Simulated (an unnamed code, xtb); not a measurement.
Zero-point energy: GFN1-xTB against CCSD(T) for 8 period-2 species (kcal/mol; each level at its own relaxed geometries; xtb for GFN1-xTB, GFN2-xTB; the unnamed code for the rest; where no basis is named, def2-TZVP; correlated levels with the program's default frozen cores; DFT functionals carry a dispersion term only where D3 is named; B3LYP without a tag has the VWN-RPA local term).

```
species                               quantity  GFN1-xTB
------------------  --------------------------  --------
ammonium, singlet   harmonic zero-point energy     29.84
hydronium, singlet  harmonic zero-point energy     19.51
BH2(OH), singlet    harmonic zero-point energy     21.28
BH3, singlet        harmonic zero-point energy     15.92
[CH3O]+, singlet    harmonic zero-point energy     23.62
[H3O2]+, singlet    harmonic zero-point energy     23.06
ammonia, singlet    harmonic zero-point energy     21.26
[BH2]+, singlet     harmonic zero-point energy      9.56
```

Task: Predict the sign and size of the difference between GFN1-xTB and CCSD(T) for these rows.

Result: Over these rows GFN1-xTB lies above CCSD(T) in 0 and below it in 8. Mean signed difference -1.29 kcal/mol (median -1.32), mean absolute 1.29 kcal/mol. Range: -2.21 (hydronium, singlet) to -0.28 (ammonia, singlet); the mean absolute value is 5.9 % of the mean CCSD(T) value. Mean absolute difference of the other levels: GFN2-xTB 1.83, B3LYP/6-31G* 0.10, MP2 0.17. Closest to frozen-core CCSD(T)/def2-TZVP on these rows: B3LYP/6-31G* (levels within 20 % of the best count alike); MP2 shares the basis and frozen core of the reference.

```tsv
species	quantity	GFN1-xTB	GFN2-xTB	B3LYP/6-31G*	MP2	CCSD(T)	GFN1-xTB − CCSD(T)
hydronium, singlet	harmonic zero-point energy	19.51	19.30	21.53	21.65	21.72	-2.21
[CH3O]+, singlet	harmonic zero-point energy	23.62	23.21	25.52	25.73	25.50	-1.88
[H3O2]+, singlet	harmonic zero-point energy	23.06	21.66	24.64	24.85	24.72	-1.66
[BH2]+, singlet	harmonic zero-point energy	9.56	8.38	11.03	11.12	10.95	-1.39
ammonium, singlet	harmonic zero-point energy	29.84	28.55	31.29	31.25	31.10	-1.26
BH2(OH), singlet	harmonic zero-point energy	21.28	21.32	22.32	22.45	22.28	-0.99
BH3, singlet	harmonic zero-point energy	15.92	16.20	16.64	16.80	16.55	-0.63
ammonia, singlet	harmonic zero-point energy	21.26	21.05	21.67	21.73	21.53	-0.28
```

CCSD(T) is a level with limits of its own, so these are differences from it and not errors. How the rows were picked: each rests on the lowest structure that CCSD(T) found for a species, here main-group singlets alone, and only if it has the bonds drawn (isomer and cluster sets apart). 31 such values of this class stand on points that pass the checks (modes over 15 cm⁻¹, clear bonding, no singlet with degenerate open orbitals and, where defined, T1 under 0.022 for singlets or 0.03 for open shells and <S²> within 0.1 of the pure value); d metals and atoms beyond krypton are not taken. For 30 of them GFN1-xTB reaches like points (same bonds, angles within 12°, torsions within 30°, angle sums at three-coordinate atoms within 8°) that pass too; the other 1 are left out, so the spread may be understated. These 8, one a species, are a random draw from those not tabulated elsewhere. Differences are taken before rounding.
